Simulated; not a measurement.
**TA phonon frequency at L of rock-salt NaF at several levels of theory**

No measured value is used here.

Question: Put these levels in order of the TA phonon frequency at L that they give for rock-salt NaF, smallest first: LDA, PBE, PBEsol, r²SCAN.

Answer: PBE (163 cm⁻¹), PBEsol (173 cm⁻¹), r²SCAN (188 cm⁻¹), LDA (197 cm⁻¹)

Unless a cell is named, each level is at its own relaxed cell (LDA 11.41, PBE 12.99, PBEsol 12.40, r²SCAN 12.12 Å³/atom).

Each level is taken at its own relaxed cell. Cutoffs differ between the levels. The program's density-functional and Hartree–Fock values are scalar-relativistic unless marked +SOC, with PAW data made under PBE.
